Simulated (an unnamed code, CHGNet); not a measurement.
## How the volume per atom of 1T (CdI2-type) ZrSe2 moves with the method

No measured value is used here.

| level (code) | value (Å³/atom) |
|---|---|
| CHGNet 0.3.0 (CHGNet) | 29.20 |
| LDA (unnamed code) | 23.43 |
| PBE (unnamed code) | 28.69 |
| HSE06 (unnamed code) | 28.09 |

LDA, PBE, HSE06: the cell comes from a level without a dispersion term, which matters for the spacing of layers, chains or molecules. Cutoffs and k meshes differ between the levels. The unnamed code's density-functional and Hartree–Fock values are scalar-relativistic unless marked +SOC, with PAW data made under PBE.

Machine-learned potentials (CHGNet 0.3.0) are trained on DFT data, which may include these solids.

The unnamed code is a program for electronic structure.
